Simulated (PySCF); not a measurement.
Gas-phase reaction: 4 t-C2H2Cl2 + CH3C(CH3)2CH3 = 4 CH2Cl2 + 3 C3H4 (allene)

Energies from PySCF, thermal terms from the rigid-rotor harmonic-oscillator model, ideal gas at 1 bar. † marks an energy on the PBE0/def2-TZVP geometry and frequencies. MP2 freezes the core. All species are closed-shell singlets. MP2 isn't extrapolated to the basis-set limit; its ΔH°(298 K) is 440.4 kJ in def2-SVP and 388.4 kJ in def2-TZVPP. The harmonic model lacks anharmonicity and excited electronic states, which grow with temperature; levels with a mode under 35 cm⁻¹ are left out. Internal rotation in CH3C(CH3)2CH3 is treated as a harmonic vibration of one conformer, which makes the entropy rough.

ΔH° and ΔS° at 298 K: BLYP/def2-TZVP† 237 kJ, 342 J/K; HF/def2-TZVP† 265 kJ, 342 J/K; M06-2X/def2-TZVP† 336 kJ, 342 J/K; MP2/def2-SVP† 440 kJ, 342 J/K; PBE/def2-TZVP† 320 kJ, 342 J/K; PBE0/def2-SVP† 392 kJ, 342 J/K.

Task: With the heat capacities included, give log10 K (1 bar) at 600, 800, 1400, 1600, 2500 K from BLYP/def2-TZVP†, HF/def2-TZVP†, M06-2X/def2-TZVP†, MP2/def2-SVP†, PBE/def2-TZVP†, PBE0/def2-SVP†.

Result: 
```tsv
T (K)	BLYP/def2-TZVP†	HF/def2-TZVP†	M06-2X/def2-TZVP†	MP2/def2-SVP†	PBE/def2-TZVP†	PBE0/def2-SVP†
600	-2.8	-5.3	-11.4	-20.5	-10.0	-16.4
800	2.2	0.4	-4.2	-11.1	-3.2	-7.9
1400	8.5	7.4	4.8	0.9	5.4	2.7
1600	9.5	8.5	6.2	2.8	6.7	4.4
2500	11.7	11.1	9.7	7.5	10.0	8.5
```
